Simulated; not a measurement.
System: OF2, charge 0, singlet. OF2 (SMILES FOF).
B3LYP-D3(BJ)/def2-TZVP minimum from the program:
```xyz
3

F      0.0392     1.1006    -0.2795
O     -0.0196     0.0082     0.5973
F     -0.0218    -1.1078    -0.2514
```
Charge 0, spin multiplicity 1.

Total energies in hartree. Radicals and triplets start from unrestricted determinants; spin-orbit coupling is neglected. Correlated methods leave the cores frozen. No relativity. The restricted determinant of F2O (FOF, singlet) is unstable towards broken spin symmetry in at least one set run.

| species | HF/cc-pVTZ | CCSD(T)/cc-pVTZ | HF/cc-pVQZ | CCSD(T)/cc-pVQZ | CCSDT(Q)/cc-pVTZ |
|---|---|---|---|---|---|
| 1: OF2 (SMILES FOF) | -273.55831 | -274.34919 | -273.58061 | -274.43575 | -274.35176 |
| 2: F (doublet) | -99.40552 | -99.62036 | -99.41377 | -99.65026 | -99.62061 |
| 3: O (triplet) | -74.81176 | -74.97396 | -74.81729 | -74.99357 | -74.97430 |

Work out the enthalpy of formation at 298 K (by atomisation, with harmonic B3LYP-D3(BJ) thermal terms and the atoms' measured values of the G2/97 table; no spin-orbit terms) in kcal/mol: take Hartree-Fock from cc-pVQZ, extrapolate the CCSD(T) correlation energy as X^-3 (X = 3, 4), and add CCSDT(Q) - CCSD(T) in cc-pVTZ. The further terms named in the bracket sum to +0.15741 hartree. 1 hartree = 627.51 kcal/mol.


Species 1: correlation (64·(-0.85514) - 27·(-0.79088))/37 = -0.90203; step -0.00257; E1 = -273.58061 + (-0.90203) + (-0.00257) = -274.48521
Species 2: correlation (64·(-0.23649) - 27·(-0.21484))/37 = -0.25229; step -0.00025; E2 = -99.41377 + (-0.25229) + (-0.00025) = -99.66631
Species 3: correlation (64·(-0.17628) - 27·(-0.16220))/37 = -0.18655; step -0.00034; E3 = -74.81729 + (-0.18655) + (-0.00034) = -75.00418
+1·E1 -2·E2 -1·E3 +0.15741 = 0.00900 hartree = 0.00900 × 627.51 kcal/mol, or 6 kcal/mol to the nearest whole number. Measured: 5.9 kcal/mol, 24.7 kJ/mol (Active Thermochemical Tables 1.112 (ions: stationary electron), as tabulated in the package chemicals); atomic spin-orbit terms, which the calculations lack, would raise the computed values. Before rounding, the composite lies a few tenths of a kcal/mol below the measured value; core, relativistic and spin-orbit terms are not in it.
